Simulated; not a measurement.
The input, for the program:

```yaml
crystal:
  periodic: [false, false, false]
  atoms:
    - {symbol: As, position_ang: [0.000876, 0.001210, -0.032186]}
    - {symbol: H, position_ang: [1.290149, -0.018626, 0.833597]}
    - {symbol: H, position_ang: [-0.688608, 1.100075, 0.821809]}
    - {symbol: H, position_ang: [-0.666628, -1.171365, 0.737039]}
basis:
  gaussian: {orbitals: aug-cc-pVDZ}
magnetization: {spin_polarized: false}
hamiltonian: {xc: hf}
accuracy: high
output: {orbitals: {seedname: orbitals}}
```

```sh
$ dft run in.yaml --threads 1 --pin off --events-out ev --progress --plain --max-ram 2393MiB
```

Output:

```
1251 factors; integrals over basis functions are off by at most 4.5e-9 eV
mean field evaluation 1: about -60841.4356 eV, gradient 8.3e0 eV
mean field evaluation 2: about -60841.4388 eV, gradient 8.3e0 eV
mean field evaluation 4: about -60841.9101 eV, gradient 6.6e-1 eV
mean field evaluation 8: about -60841.9136 eV, gradient 6.3e-6 eV
mean field -60841.91357407 eV, -2235.8990837170 hartree, gradient 3.0e-8 eV, S^2 0.000000; 0 other end points of the search recorded, 0 dependent functions left out
reference -60841.91357407 eV, -2235.8990837170 hartree; 18, 18 occupied and 45, 45 virtual orbitals, 1251 factors
Total energy: -60841.91357407 eV, -2235.8990837170 hartree
```

Ran on 1 thread of Arm Neoverse V1, shared host: 1.4 s wall, 0.13 GiB peak host memory.
